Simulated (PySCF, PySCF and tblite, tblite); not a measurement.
# C₄H₇N: a scan of pyramidal angle, part 2 of 4

PySCF and tblite. Atoms count from 0. Earlier steps stand in the parts before.

## (10) Shieldings, coordinate held at -33.4: BP86/pcSseg-1

What the job is given:

```
{"job": {"kind": "nmr", "xc": "BP86", "basis": "pcSseg-1", "every": 1, "pop": false}, "charge": 0, "multiplicity": 1}
C      0.052452     0.390906     0.814741
N      1.422062     0.392222     1.253311
C      2.492363     0.778034     0.430253
C      3.271357    -0.274185     0.712408
C      2.155214    -0.860738     1.538340
H     -0.124568    -0.263812    -0.050793
H     -0.585018     0.064530     1.637075
H     -0.224369     1.408396     0.540082
H      2.558060     1.681989    -0.146526
H      4.290625    -0.554279     0.553029
H      2.346350    -1.008511     2.601631
H      1.679739    -1.746557     1.116335
```

Standard output:

```text
coarse grid: 9752 points
cycle   1  E = -211.1875936298  dE =  5.758e-01  |g| = 4.565e-01  |ddm| = 3.039e+00
cycle   2  E = -211.1205736446  dE =  6.702e-02  |g| = 6.788e-01  |ddm| = 1.197e+00
cycle   3  E = -211.2422320142  dE = -1.217e-01  |g| = 1.281e-01  |ddm| = 8.001e-01
cycle   4  E = -211.2456633876  dE = -3.431e-03  |g| = 6.233e-02  |ddm| = 1.649e-01
cycle   5  E = -211.2465957130  dE = -9.323e-04  |g| = 1.929e-02  |ddm| = 6.794e-02
cycle   6  E = -211.2466677649  dE = -7.205e-05  |g| = 5.853e-03  |ddm| = 1.709e-02
cycle   7  E = -211.2466745586  dE = -6.794e-06  |g| = 1.449e-03  |ddm| = 5.653e-03
final grid: 93432 points
cycle   8  E = -211.2867209712  dE = -3.325e-05  |g| = 5.974e-03  |ddm| = 2.822e-02
cycle   9  E = -211.2867087782  dE =  1.219e-05  |g| = 9.064e-03  |ddm| = 1.389e-02
cycle  10  E = -211.2867298345  dE = -2.106e-05  |g| = 7.361e-04  |ddm| = 8.321e-03
cycle  11  E = -211.2867298702  dE = -3.567e-08  |g| = 2.408e-04  |ddm| = 7.388e-04
cycle  12  E = -211.2867299338  dE = -6.361e-08  |g| = 9.575e-05  |ddm| = 2.385e-04
cycle  13  E = -211.2867299100  dE =  2.382e-08  |g| = 3.691e-05  |ddm| = 1.115e-04
cycle  14  E = -211.2867299103  dE = -2.995e-10  |g| = 1.359e-05  |ddm| = 4.061e-05
converged SCF energy = -211.2867299103

GIAO shielding tensors (ppm)
atom      isotropic    diamagn.    paramagn.     s11        s22        s33       span
  0 C      140.388     249.104    -108.716    113.125    127.695    180.343     67.218
  1 N      160.164     314.583    -154.419    107.168    171.988    201.336     94.169
  2 C       30.019     253.500    -223.482    -45.543     28.073    107.527    153.070
  3 C       74.017     260.876    -186.859    -12.420     75.857    158.614    171.035
  4 C      116.469     248.868    -132.399     94.973    104.749    149.686     54.713
  5 H       29.224      32.469      -3.245     25.773     27.079     34.819      9.046
  6 H       28.950      30.830      -1.880     25.235     26.877     34.737      9.502
  7 H       28.785      31.262      -2.477     25.135     26.925     34.294      9.159
  8 H       25.359      31.756      -6.397     24.264     24.626     27.187      2.922
  9 H       26.441      31.672      -5.231     24.497     25.930     28.896      4.399
 10 H       27.449      27.410       0.039     24.376     26.098     31.873      7.496
 11 H       28.203      30.763      -2.560     26.486     27.214     30.909      4.423
```

It took 8.1 s on 1 thread of Intel Xeon 6975P-C, shared host; peak memory 0.53 GiB.

This run: HOMO -4.63 eV, LUMO -0.34 eV; dipole 0.92 D.

## (11) Shieldings, coordinate held at -12.4: BP86/pcSseg-1

What the job is given:

```
{"job": {"kind": "nmr", "xc": "BP86", "basis": "pcSseg-1", "every": 1, "pop": false}, "charge": 0, "multiplicity": 1}
C     -0.006787     0.411383     0.831291
N      1.393473     0.216632     0.986810
C      2.517736     0.742749     0.382956
C      3.351876    -0.230219     0.794372
C      2.179351    -0.920577     1.459139
H     -0.450990    -0.236340     0.058719
H     -0.515496     0.210163     1.777339
H     -0.187812     1.449413     0.551879
H      2.574792     1.651741    -0.186718
H      4.401158    -0.419041     0.777543
H      2.213427    -1.003047     2.546062
H      1.881730    -1.873866     1.020251
```

Standard output:

```text
coarse grid: 9752 points
cycle   1  E = -211.1767166516  dE =  6.233e-01  |g| = 4.795e-01  |ddm| = 3.042e+00
cycle   2  E = -211.0741034459  dE =  1.026e-01  |g| = 7.692e-01  |ddm| = 1.321e+00
cycle   3  E = -211.2307635680  dE = -1.567e-01  |g| = 1.987e-01  |ddm| = 9.726e-01
cycle   4  E = -211.2410269096  dE = -1.026e-02  |g| = 5.103e-02  |ddm| = 2.262e-01
cycle   5  E = -211.2415130527  dE = -4.861e-04  |g| = 2.456e-02  |ddm| = 6.191e-02
cycle   6  E = -211.2416295506  dE = -1.165e-04  |g| = 5.588e-03  |ddm| = 1.898e-02
cycle   7  E = -211.2416358777  dE = -6.327e-06  |g| = 1.817e-03  |ddm| = 5.689e-03
final grid: 93432 points
cycle   8  E = -211.2805007081  dE = -3.477e-05  |g| = 5.824e-03  |ddm| = 2.952e-02
cycle   9  E = -211.2804879250  dE =  1.278e-05  |g| = 9.021e-03  |ddm| = 1.423e-02
cycle  10  E = -211.2805091641  dE = -2.124e-05  |g| = 7.082e-04  |ddm| = 8.604e-03
cycle  11  E = -211.2805093329  dE = -1.688e-07  |g| = 3.345e-04  |ddm| = 8.583e-04
cycle  12  E = -211.2805093003  dE =  3.257e-08  |g| = 1.758e-04  |ddm| = 4.208e-04
cycle  13  E = -211.2805093430  dE = -4.272e-08  |g| = 3.195e-05  |ddm| = 1.680e-04
cycle  14  E = -211.2805093432  dE = -2.156e-10  |g| = 1.210e-05  |ddm| = 3.350e-05
converged SCF energy = -211.2805093432

GIAO shielding tensors (ppm)
atom      isotropic    diamagn.    paramagn.     s11        s22        s33       span
  0 C      144.818     247.675    -102.857    120.233    131.152    183.069     62.835
  1 N      167.709     315.172    -147.463    111.259    176.836    215.031    103.772
  2 C       37.208     249.293    -212.084    -36.505     43.002    105.128    141.633
  3 C       84.992     264.755    -179.763      6.067     89.672    159.237    153.170
  4 C      120.556     246.031    -125.474    101.945    110.398    149.326     47.381
  5 H       28.350      31.779      -3.429     23.721     26.301     35.027     11.306
  6 H       28.567      30.079      -1.511     24.199     27.051     34.452     10.252
  7 H       28.560      30.713      -2.153     24.991     26.787     33.903      8.913
  8 H       25.448      30.902      -5.454     24.328     24.487     27.528      3.200
  9 H       26.667      32.497      -5.830     24.792     26.689     28.519      3.727
 10 H       27.572      27.515       0.057     24.712     26.226     31.778      7.065
 11 H       27.672      29.896      -2.224     25.540     26.522     30.953      5.412
```

Run time: 8 s. Hardware: 1 thread of Intel Xeon 6975P-C, shared host; peak memory 0.53 GiB.

This run: HOMO -4.08 eV, LUMO -0.01 eV; dipole 1.28 D.

## (12) Shieldings, coordinate held at 12.4: BP86/pcSseg-1

What the job is given:

```
{"job": {"kind": "nmr", "xc": "BP86", "basis": "pcSseg-1", "every": 1, "pop": false}, "charge": 0, "multiplicity": 1}
C     -0.004705     0.421897     0.864108
N      1.371015     0.085032     0.733729
C      2.525852     0.796026     0.474950
C      3.365692    -0.154156     0.926570
C      2.167318    -1.004656     1.291565
H     -0.614637    -0.463471     0.672047
H     -0.265739     0.809049     1.862511
H     -0.255045     1.185416     0.126841
H      2.594499     1.774634     0.037631
H      4.417823    -0.328042     0.936437
H      2.006836    -1.166006     2.358099
H      2.054638    -1.944684     0.750726
```

Standard output:

```text
coarse grid: 9752 points
cycle   1  E = -211.1763080779  dE =  6.226e-01  |g| = 4.789e-01  |ddm| = 3.043e+00
cycle   2  E = -211.0739845933  dE =  1.023e-01  |g| = 7.682e-01  |ddm| = 1.328e+00
cycle   3  E = -211.2302901863  dE = -1.563e-01  |g| = 1.979e-01  |ddm| = 9.779e-01
cycle   4  E = -211.2404782545  dE = -1.019e-02  |g| = 5.113e-02  |ddm| = 2.258e-01
cycle   5  E = -211.2409670779  dE = -4.888e-04  |g| = 2.444e-02  |ddm| = 6.190e-02
cycle   6  E = -211.2410834411  dE = -1.164e-04  |g| = 5.592e-03  |ddm| = 1.890e-02
cycle   7  E = -211.2410897608  dE = -6.320e-06  |g| = 1.823e-03  |ddm| = 5.669e-03
final grid: 93432 points
cycle   8  E = -211.2805436436  dE = -3.431e-05  |g| = 5.724e-03  |ddm| = 2.886e-02
cycle   9  E = -211.2805314783  dE =  1.217e-05  |g| = 8.970e-03  |ddm| = 1.367e-02
cycle  10  E = -211.2805517777  dE = -2.030e-05  |g| = 1.015e-03  |ddm| = 8.311e-03
cycle  11  E = -211.2805520251  dE = -2.474e-07  |g| = 3.665e-04  |ddm| = 1.190e-03
cycle  12  E = -211.2805520486  dE = -2.352e-08  |g| = 1.906e-04  |ddm| = 4.647e-04
cycle  13  E = -211.2805520579  dE = -9.259e-09  |g| = 3.109e-05  |ddm| = 1.764e-04
cycle  14  E = -211.2805520581  dE = -2.096e-10  |g| = 1.069e-05  |ddm| = 3.199e-05
converged SCF energy = -211.2805520581

GIAO shielding tensors (ppm)
atom      isotropic    diamagn.    paramagn.     s11        s22        s33       span
  0 C      144.924     246.650    -101.727    120.710    130.900    183.161     62.452
  1 N      168.136     315.740    -147.604    111.743    176.853    215.811    104.067
  2 C       37.408     247.055    -209.647    -36.438     42.461    106.202    142.640
  3 C       84.795     267.231    -182.436      5.802     89.189    159.394    153.591
  4 C      120.468     245.076    -124.608    101.191    110.901    149.312     48.122
  5 H       28.652      31.405      -2.753     24.447     27.132     34.377      9.931
  6 H       28.340      29.164      -0.824     23.740     26.217     35.061     11.321
  7 H       28.501      31.060      -2.559     24.707     26.805     33.993      9.286
  8 H       25.425      30.221      -4.795     24.295     24.454     27.528      3.233
  9 H       26.657      33.270      -6.613     24.792     26.689     28.491      3.699
 10 H       27.667      28.143      -0.475     25.518     26.535     30.949      5.431
 11 H       27.579      29.396      -1.817     24.697     26.250     31.790      7.093
```

It took 8 s on 1 thread of Intel Xeon 6975P-C, shared host; peak memory 0.53 GiB.

Key values: HOMO -4.08 eV, LUMO -0.02 eV; dipole 1.27 D.

## (13) Shieldings, coordinate held at 33.4: BP86/pcSseg-1

What the job is given:

```
{"job": {"kind": "nmr", "xc": "BP86", "basis": "pcSseg-1", "every": 1, "pop": false}, "charge": 0, "multiplicity": 1}
C      0.057228     0.411346     0.886053
N      1.346982    -0.043839     0.441568
C      2.487802     0.774479     0.408886
C      3.303346    -0.099870     1.011844
C      2.133765    -1.028226     1.216030
H     -0.652268    -0.413842     0.814514
H      0.063756     0.782785     1.921039
H     -0.273144     1.216638     0.230498
H      2.561921     1.748218    -0.038563
H      4.354204    -0.195271     1.182010
H      1.797451    -1.135501     2.247669
H      2.181543    -2.005329     0.734488
```

Standard output:

```text
coarse grid: 9752 points
cycle   1  E = -211.1877131655  dE =  5.757e-01  |g| = 4.565e-01  |ddm| = 3.039e+00
cycle   2  E = -211.1207007829  dE =  6.701e-02  |g| = 6.789e-01  |ddm| = 1.194e+00
cycle   3  E = -211.2423733049  dE = -1.217e-01  |g| = 1.278e-01  |ddm| = 7.986e-01
cycle   4  E = -211.2457854001  dE = -3.412e-03  |g| = 6.234e-02  |ddm| = 1.646e-01
cycle   5  E = -211.2467192308  dE = -9.338e-04  |g| = 1.930e-02  |ddm| = 6.790e-02
cycle   6  E = -211.2467913536  dE = -7.212e-05  |g| = 5.853e-03  |ddm| = 1.708e-02
cycle   7  E = -211.2467981764  dE = -6.823e-06  |g| = 1.449e-03  |ddm| = 5.660e-03
final grid: 93432 points
cycle   8  E = -211.2866820823  dE = -3.358e-05  |g| = 5.790e-03  |ddm| = 2.976e-02
cycle   9  E = -211.2866703124  dE =  1.177e-05  |g| = 8.884e-03  |ddm| = 1.335e-02
cycle  10  E = -211.2866905390  dE = -2.023e-05  |g| = 7.160e-04  |ddm| = 7.984e-03
cycle  11  E = -211.2866906516  dE = -1.127e-07  |g| = 2.068e-04  |ddm| = 6.996e-04
cycle  12  E = -211.2866906603  dE = -8.664e-09  |g| = 6.215e-05  |ddm| = 1.837e-04
cycle  13  E = -211.2866906611  dE = -8.106e-10  |g| = 1.421e-05  |ddm| = 5.208e-05
converged SCF energy = -211.2866906611

GIAO shielding tensors (ppm)
atom      isotropic    diamagn.    paramagn.     s11        s22        s33       span
  0 C      140.312     247.149    -106.837    113.071    127.653    180.211     67.140
  1 N      160.286     310.836    -150.550    107.555    172.738    200.566     93.011
  2 C       30.082     249.214    -219.132    -45.714     28.156    107.804    153.519
  3 C       73.968     264.957    -190.989    -12.674     75.894    158.684    171.358
  4 C      116.456     246.913    -130.457     95.106    104.569    149.693     54.586
  5 H       28.949      31.436      -2.487     25.249     26.881     34.717      9.468
  6 H       29.221      29.920      -0.699     25.779     27.073     34.812      9.033
  7 H       28.776      31.149      -2.373     25.108     26.916     34.303      9.194
  8 H       25.356      30.519      -5.162     24.265     24.616     27.188      2.923
  9 H       26.438      32.780      -6.342     24.494     25.926     28.892      4.398
 10 H       28.214      29.235      -1.021     26.498     27.233     30.910      4.412
 11 H       27.449      29.076      -1.626     24.379     26.099     31.870      7.491
```

It took 7.6 s on 1 thread of Intel Xeon 6975P-C, shared host; peak memory 0.53 GiB.

In short: HOMO -4.63 eV, LUMO -0.34 eV; dipole 0.92 D.

## (14) Couplings, coordinate held at -41: B3LYP/pcJ-1+6-31G*

What the job is given:

```
{"job": {"kind": "j", "xc": "B3LYP", "basis": {"default": "6-31G*", "H": "pcJ-1", "N": "pcJ-1"}, "nuclei": ["H", "N"], "every": 1, "pop": false}, "charge": 0, "multiplicity": 1}
C      0.106356     0.371139     0.800008
N      1.428350     0.472242     1.387397
C      2.472736     0.807247     0.479404
C      3.205703    -0.288945     0.675220
C      2.136514    -0.830670     1.578317
H      0.079142    -0.294789    -0.071707
H     -0.590418    -0.001113     1.551747
H     -0.214982     1.365377     0.489738
H      2.551410     1.721771    -0.078968
H      4.181600    -0.633073     0.402750
H      2.412834    -1.007988     2.618152
H      1.579505    -1.683594     1.192442
```

Standard output:

```text
coarse grid: 9752 points
cycle   1  E = -211.3073943383  dE =  6.756e-01  |g| = 3.618e-01  |ddm| = 2.968e+00
cycle   2  E = -211.3025040709  dE =  4.890e-03  |g| = 3.923e-01  |ddm| = 8.120e-01
cycle   3  E = -211.3427441840  dE = -4.024e-02  |g| = 6.383e-02  |ddm| = 4.380e-01
cycle   4  E = -211.3433890573  dE = -6.449e-04  |g| = 3.442e-02  |ddm| = 7.590e-02
cycle   5  E = -211.3436734941  dE = -2.844e-04  |g| = 9.263e-03  |ddm| = 3.429e-02
cycle   6  E = -211.3436891167  dE = -1.562e-05  |g| = 4.737e-03  |ddm| = 1.059e-02
cycle   7  E = -211.3436937331  dE = -4.616e-06  |g| = 4.099e-04  |ddm| = 3.543e-03
final grid: 93432 points
cycle   8  E = -211.3190298499  dE = -3.219e-05  |g| = 6.368e-03  |ddm| = 1.975e-02
cycle   9  E = -211.3190268531  dE =  2.997e-06  |g| = 7.211e-03  |ddm| = 1.256e-02
cycle  10  E = -211.3190403806  dE = -1.353e-05  |g| = 5.700e-04  |ddm| = 6.878e-03
cycle  11  E = -211.3190404187  dE = -3.818e-08  |g| = 4.058e-04  |ddm| = 7.947e-04
cycle  12  E = -211.3190404599  dE = -4.111e-08  |g| = 6.993e-05  |ddm| = 3.796e-04
cycle  13  E = -211.3190404609  dE = -1.055e-09  |g| = 1.933e-05  |ddm| = 7.025e-05
cycle  14  E = -211.3190404610  dE = -8.470e-11  |g| = 3.895e-06  |ddm| = 1.650e-05
converged SCF energy = -211.3190404610

Indirect spin-spin couplings (Hz)
  i      j    bonds     total        FC       PSO       DSO        SD
  1 N    5 H    2     -0.053     0.039    -0.206     0.081     0.034
  1 N    6 H    2     -2.830    -2.779    -0.065     0.033    -0.019
  1 N    7 H    2     -1.858    -1.745    -0.127     0.034    -0.020
  1 N    8 H    2     -6.106    -6.329     0.127     0.151    -0.055
  1 N    9 H    3     -2.801    -2.899    -0.127     0.265    -0.040
  1 N   10 H    2     -1.363    -1.203    -0.183     0.043    -0.020
  1 N   11 H    2     -0.346     0.112    -0.444     0.072    -0.087
  5 H    6 H    2    -10.192    -9.537     1.860    -2.515         -
  5 H    7 H    2    -11.933   -11.289     1.838    -2.482         -
  5 H    9 H    5      0.317     0.693     0.726    -1.101         -
  5 H   10 H    4     -0.694    -0.238     1.244    -1.700         -
  5 H   11 H    4      0.196    -0.275    -1.134     1.605         -
  6 H    7 H    2    -14.939   -14.255     1.934    -2.618         -
  6 H    8 H    4     -1.018    -0.525     1.423    -1.917         -
  6 H   10 H    4      0.597     0.757     0.408    -0.568         -
  6 H   11 H    4      0.307     0.211    -0.256     0.351         -
  7 H    9 H    5     -0.205     0.279     1.126    -1.609         -
  7 H   10 H    4      0.151     0.588     1.508    -1.944         -
  8 H    9 H    3      1.208     2.055     1.009    -1.856         -
  8 H   10 H    4     -0.965    -0.184     1.624    -2.404         -
  8 H   11 H    4     -2.889    -2.108     1.562    -2.343         -
  9 H   10 H    3      1.029     1.486     0.964    -1.421         -
  9 H   11 H    3      0.928     1.498     1.060    -1.630         -
 10 H   11 H    2    -14.042   -13.483     1.849    -2.408         -
```

Run time: 8.1 s. Hardware: 1 thread of Intel Xeon 6975P-C, shared host; peak memory 0.71 GiB.

In short: HOMO -5.69 eV, LUMO 0.67 eV; dipole 0.95 D.

## (15) Couplings, coordinate held at 0: B3LYP/pcJ-1+6-31G*

What the job is given:

```
{"job": {"kind": "j", "xc": "B3LYP", "basis": {"default": "6-31G*", "H": "pcJ-1", "N": "pcJ-1"}, "nuclei": ["H", "N"], "every": 1, "pop": false}, "charge": 0, "multiplicity": 1}
C     -0.014260     0.413909     0.848509
N      1.379216     0.141278     0.864452
C      2.523936     0.766227     0.420894
C      3.367928    -0.188909     0.855254
C      2.177834    -0.963120     1.383670
H     -0.570837    -0.367532     0.314588
H     -0.423093     0.488745     1.865140
H     -0.179740     1.363120     0.339360
H      2.585260     1.708395    -0.092210
H      4.418253    -0.368474     0.854244
H      2.118691    -1.074216     2.467167
H      1.971061    -1.918264     0.899097
```

Standard output:

```text
coarse grid: 9752 points
cycle   1  E = -211.2897551311  dE =  7.631e-01  |g| = 3.997e-01  |ddm| = 3.037e+00
cycle   2  E = -211.2655198691  dE =  2.424e-02  |g| = 5.010e-01  |ddm| = 9.488e-01
cycle   3  E = -211.3317200255  dE = -6.620e-02  |g| = 1.025e-01  |ddm| = 5.661e-01
cycle   4  E = -211.3341104233  dE = -2.390e-03  |g| = 4.061e-02  |ddm| = 1.288e-01
cycle   5  E = -211.3344745886  dE = -3.642e-04  |g| = 1.316e-02  |ddm| = 4.081e-02
cycle   6  E = -211.3345083616  dE = -3.377e-05  |g| = 2.678e-03  |ddm| = 9.953e-03
cycle   7  E = -211.3345096782  dE = -1.317e-06  |g| = 5.715e-04  |ddm| = 2.263e-03
final grid: 93432 points
cycle   8  E = -211.3093774510  dE = -3.201e-05  |g| = 5.930e-03  |ddm| = 2.103e-02
cycle   9  E = -211.3093748398  dE =  2.611e-06  |g| = 6.729e-03  |ddm| = 1.233e-02
cycle  10  E = -211.3093866525  dE = -1.181e-05  |g| = 8.574e-04  |ddm| = 6.889e-03
cycle  11  E = -211.3093867771  dE = -1.246e-07  |g| = 3.787e-04  |ddm| = 9.358e-04
cycle  12  E = -211.3093868073  dE = -3.021e-08  |g| = 1.054e-04  |ddm| = 3.680e-04
cycle  13  E = -211.3093868100  dE = -2.720e-09  |g| = 1.737e-05  |ddm| = 9.973e-05
cycle  14  E = -211.3093868101  dE = -6.463e-11  |g| = 6.364e-06  |ddm| = 1.936e-05
converged SCF energy = -211.3093868101

Indirect spin-spin couplings (Hz)
  i      j    bonds     total        FC       PSO       DSO        SD
  1 N    5 H    2      0.117     0.178    -0.095     0.042    -0.009
  1 N    6 H    2      0.071     0.130    -0.095     0.043    -0.007
  1 N    7 H    2      1.534     1.712    -0.163     0.024    -0.039
  1 N    8 H    2     -3.338    -3.680     0.197     0.156    -0.012
  1 N    9 H    3     -8.744    -8.687    -0.231     0.266    -0.091
  1 N   10 H    2      1.346     1.550    -0.232     0.052    -0.025
  1 N   11 H    2      1.343     1.547    -0.232     0.052    -0.025
  5 H    6 H    2     -9.217    -8.599     1.931    -2.549         -
  5 H    7 H    2    -14.969   -14.301     1.923    -2.591         -
  5 H    9 H    5     -2.048    -1.625     1.073    -1.496         -
  5 H   10 H    4     -0.161     0.106     0.767    -1.034         -
  6 H    7 H    2    -14.818   -14.149     1.926    -2.595         -
  6 H    9 H    5     -2.080    -1.656     1.071    -1.494         -
  6 H   11 H    4     -0.161     0.111     0.785    -1.057         -
  7 H    8 H    4      0.159    -0.041    -0.481     0.682         -
  7 H    9 H    5     -0.746    -0.291     1.067    -1.521         -
  7 H   10 H    4     -1.068    -0.652     1.343    -1.759         -
  7 H   11 H    4     -1.053    -0.641     1.333    -1.746         -
  8 H    9 H    3      1.462     2.309     1.039    -1.886         -
  8 H   10 H    4     -1.986    -1.201     1.593    -2.378         -
  8 H   11 H    4     -1.972    -1.187     1.592    -2.378         -
  9 H   10 H    3      0.748     1.264     1.018    -1.533         -
  9 H   11 H    3      0.745     1.261     1.019    -1.536         -
 10 H   11 H    2    -13.438   -12.898     1.914    -2.454         -
```

It took 8.1 s on 1 thread of Intel Xeon 6975P-C, shared host; peak memory 0.72 GiB.

This run: HOMO -4.57 eV, LUMO 1.25 eV; dipole 1.00 D.

[end of part 2 of 4]
